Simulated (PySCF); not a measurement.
C4H6, SMILES `C(C=C)=C` (C–C–C–C torsion 180°) (charge 0, multiplicity 1)

Level of theory: PBE-D3(BJ)/def2-TZVP // B3LYP-D3(BJ)/def2-TZVP run with PySCF 2.14.0.

```
Item                            Result
-------------  -----------------------
HOMO                          -5.84 eV
dipole moment                   0.00 D
HOMO–LUMO gap                  4.02 eV
LUMO                          -1.82 eV
total energy              -155.8352 Ha
cost           roughly 40 core-seconds
```

```xyz
10

C      1.7502    -0.3960    -0.4916
C      0.6560    -0.1118     0.2164
C     -0.6560     0.1117    -0.3633
C     -1.7502     0.3960     0.3448
H      2.7093    -0.5552    -0.0178
H      1.7164    -0.4777    -1.5719
H      0.7235    -0.0368     1.2984
H     -0.7235     0.0368    -1.4452
H     -1.7164     0.4778     1.4251
H     -2.7093     0.5553    -0.1291
```
Charge 0, spin multiplicity 1.
